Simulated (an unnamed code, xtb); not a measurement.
# Two isomers of C4H7N

Structure a is `C[C@@H]1CC=N1`, a singlet and structure b is `CC(C)C#N`, a singlet. Both are isolated molecules in the gas phase, relaxed with r2SCAN-D4/def2-SVP.

Problem. Estimate E(b) − E(a) at the level CCSD(T)/def2-SVP + ΔMP2/def2-TZVPP.

Solution. Calculated at CCSD(T)/def2-SVP + ΔMP2/def2-TZVPP: E(b) − E(a) = −30.7 kcal/mol, so structure b lies lower.

The same difference at several levels:

| level | geometry | E(b) − E(a) (kcal/mol) | departure from the last row (kcal/mol) | job, with rough time for the two |
| --- | --- | --- | --- | --- |
| GFN2-xTB | GFN2-xTB | −13.3 | +17.4 | optimisation |
| HF/STO-3G | GFN2-xTB | −29.8 | +0.8 | single point, 0.22 s |
| r2SCAN-D4/def2-SVP//GFN2-xTB | GFN2-xTB | −26.1 | +4.6 | single point, 1.3 s |
| r2SCAN-D4/def2-SVP | r2SCAN-D4/def2-SVP | −26.2 | +4.5 | optimisation, 11 s |
| HF/def2-SVP | r2SCAN-D4/def2-SVP | −35.2 | −4.5 | part of the CCSD(T) run |
| MP2/def2-SVP | r2SCAN-D4/def2-SVP | −34.7 | −4.0 | part of the CCSD(T) run |
| CCSD(T)/def2-SVP | r2SCAN-D4/def2-SVP | −32.2 | −1.5 | single point |
| CCSD(T)/def2-SVP + ΔMP2/def2-TZVPP | r2SCAN-D4/def2-SVP | −30.7 |  | single point, 11 s |

As drawn, b has 1 C≡N in place of 1 C=N, 1 C–N. Structure a has a 4-membered ring, b no ring.

The levels shown agree on the order. The largest departure from CCSD(T)/def2-SVP + ΔMP2/def2-TZVPP is that of GFN2-xTB, 17.4 kcal/mol. The last row adds to CCSD(T) the change of the MP2 difference between the two basis sets, here +1.5 kcal/mol.

With harmonic frequencies from r2SCAN-D4/def2-SVP (ideal gas, rigid rotor, one conformer each, 298.15 K, 1 atm): the zero-point term adds −0.3 kcal/mol; ΔH is −30.4 and ΔG −31.7 kcal/mol.

The correlated steps freeze 5 core orbitals. Mirror images aren't counted in ΔG. Programs: unnamed code, xtb 6.7.1; the last row on 4 threads of AMD EPYC 9R14 (Zen 4) on a shared host.
